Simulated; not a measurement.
A run for the program: R-B3LYP/def2-TZVPPD on CH3F (SMILES CF) with ghost functions, monomers drawn apart or pushed together. Files ending in .json are basis or fitting sets from the Basis Set Exchange.

Input:
```yaml
crystal:
  periodic: [false, false, false]
  atoms:
    - {symbol: C, position_ang: [0.21351775, -0.16382201, 0.47183912]}
    - {symbol: F, position_ang: [0.64902935, -1.24725251, 1.26612368]}
    - {symbol: H, position_ang: [-0.54645090, -0.54101360, -0.21009106]}
    - {symbol: H, position_ang: [-0.19081087, 0.59437511, 1.13834234]}
    - {symbol: H, position_ang: [1.07625775, 0.20849371, -0.07768059]}
basis:
  gaussian:
    orbitals: def2-TZVPPD.json
    ghost_atoms:
      - {symbol: O, position_ang: [-0.48921137, 0.91457606, 3.33264020]}
      - {symbol: C, position_ang: [-0.15281474, 0.08672838, 4.13769245]}
      - {symbol: O, position_ang: [0.41201896, -1.08648297, 3.85989900]}
      - {symbol: H, position_ang: [-0.27296243, 0.19997247, 5.22311864]}
      - {symbol: H, position_ang: [0.51312536, -1.17489805, 2.88845167]}
hamiltonian:
  xc: {name: B3LYP}
scf: {lower_state_search: off}
```

Output:

```
WARN dft: RAYON_NUM_THREADS=1 ignored (pool sized by the plan → 1); use --threads N
Functional definition: B3LYP
these checks for a lower state are left out or cut short: stability, starts, cluster_reference, orbital_swaps, neighbouring_geometries, increment
integrals: 0.19 GiB planned
1172 factors; their error is unknown
mean field: 1.67 GiB planned
mean field evaluation 1: about -3801.8719 eV, gradient 3.5e1 eV
mean field evaluation 2: about -3801.4125 eV, gradient 3.9e1 eV
mean field evaluation 4: about -3804.4135 eV, gradient 2.3e0 eV
mean field evaluation 8: about -3804.4219 eV, gradient 1.6e-2 eV
mean field evaluation 16: about -3804.4145 eV, gradient 1.4e-6 eV
mean field -3804.41451369 eV, -139.8096546535 hartree, gradient 2.2e-6 eV, S^2 0.000000; 0 other end points of the search recorded, 0 dependent functions left out
reference -3804.41472731 eV, -139.8096625036 hartree; 9, 9 occupied and 270, 270 virtual orbitals, 1172 factors
Total energy: -3804.41472731 eV, -139.8096625036 hartree
Checks for a lower state left out: stability, starts, cluster_reference, orbital_swaps, neighbouring_geometries, increment
```

The calculation finished and met its thresholds.

Cost: very roughly 4 core-seconds.
